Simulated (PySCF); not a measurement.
Consider `c1cc[pH]c1` (C4H5P). Optimised structure (Å), atoms numbered from 1:
```
C    -0.3711   -1.0856    0.2178
C     0.9801   -0.6374   -0.0744
C     1.0730    0.6798   -0.3942
P    -0.5774    1.3880   -0.5559
C    -1.3137   -0.1118    0.1226
H    -0.5954   -2.1218    0.4867
H     1.8385   -1.3142   -0.0384
H     1.9975    1.1967   -0.6571
H    -0.6297    2.2736    0.5606
H    -2.3826   -0.2565    0.2889
```

Energies: ωB97X-D3(BJ)/ma-def2-TZVP (PySCF, density fitting, integration grid level 2) on PBE0-D3(BJ)/ma-def2-SVP structures. The prefix ma- adds one diffuse s and one diffuse p function on all atoms but H. Thermal corrections: PBE0-D3(BJ)/ma-def2-SVP frequencies, unscaled, ideal gas at 298.15 K and 1 bar, quasi-RRHO entropy.

Q: Rank these of its positions by gas-phase deprotonation enthalpy, most acidic first.
A. C3 (aromatic carbon)
B. P4 (phosphorus)
C. C1 (aromatic carbon)

A: B (1430 kJ/mol), A (1639 kJ/mol), C (1662 kJ/mol).

Q: For C1 (aromatic carbon), what are ΔE (electronic) and ΔG(298 K) of the loss of the proton?

A: ΔE = 1694 and ΔG = 1629 kJ/mol, beside ΔH = 1662 kJ/mol. The product is `[c-]1cc[pH]c1`.

Q: Of those listed, which site of deprotonation is favoured in water (IEF-PCM), and by how much?

A: P4 (phosphorus), by 191 kJ/mol over C3 (aromatic carbon); the gas phase favours the same one.

The PySCF run behind this (10 atoms in its input) took 5.4 min of wall time on one thread of AMD EPYC 9R45, with a peak memory of 0.79 GiB. The host was shared, so the time is rough.
